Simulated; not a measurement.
A nudged elastic band was laid between two geometries of C2H3O (6 atoms, charge 0, multiplicity 2).

Computed with UKS BHLYP-D4/STO-3G.

```json
{"movable images": "5", "climbing image": "yes", "spring": "5.0 eV/Å²", "optimiser": "quadratic models (default)", "start path": "through a guess of the saddle point", "force threshold": "0.03 eV/Å", "iteration limit": "60", "end points": "relaxed"}
```

Initial state:

```xyz
6
Properties=species:S:1:pos:R:3
C -0.820 -0.367 -0.268
C 0.349 0.362 0.278
O 0.157 -1.096 0.429
H -1.071 -0.580 -1.316
H 1.188 0.660 -0.360
H 0.239 0.958 1.190
```

Final state:

```xyz
6
Properties=species:S:1:pos:R:3
C -0.173 -0.047 -0.558
C 0.549 -0.246 0.720
O -0.848 -0.392 0.711
H -0.155 -0.833 -1.321
H -0.387 0.956 -0.946
H 1.056 0.498 1.349
```

Q: What changes between the two ends?

A: Bonds broken: C2–H5. Bonds formed: C1–H5.  The two ends are copies of one structure, up to a mirror image or an exchange of like atoms.

Q: What energy profile does the band end with?

A: The run converged. The highest image is number 4 of 0 to 6, 95.5 kcal/mol above the ends, which have the same energy within 2 meV. The profile has 2 maxima (images 1, 4) with wells between them (image 2): this band takes more than one step, which may be the mechanism or a detour left from its start path. Neighbouring images differ by up to 2.5 eV, so the band resolves the path poorly. A vibrational analysis at the climbing image gives one clearly imaginary mode, 1129i cm⁻¹: a first-order saddle point. Limits of this set-up: minimal basis.

| image | path coordinate (Å) | energy (kcal/mol) | C2–H5 (Å) | C1–H5 (Å) |
| --- | --- | --- | --- | --- |
| 0 | 0.00 | 0.0 | 1.10 | 2.26 |
| 1 | 0.76 | 53.1 | 1.09 | 2.23 |
| 2 | 1.51 | 48.5 | 1.10 | 2.60 |
| 3 | 2.27 | 62.4 | 1.10 | 2.20 |
| 4 | 3.03 | 95.5 | 1.34 | 1.33 |
| 5 | 3.66 | 38.3 | 1.82 | 1.08 |
| 6 | 4.29 | 0.0 | 2.26 | 1.10 |

Q: What is the geometry of the highest image?

A: 
```xyz
6
Properties=species:S:1:pos:R:3
C -0.800 -0.108 -0.698
C 0.595 0.040 0.535
O -0.511 -0.743 0.663
H -0.241 -0.810 -1.389
H 0.161 0.786 -0.485
H 0.838 0.771 1.327
```

The band took 34 iterations and about 2.2 core-minutes.

Run time: 2.2 min on 1 thread of Arm Neoverse V2 (shared host), peak memory 0.091 GiB.
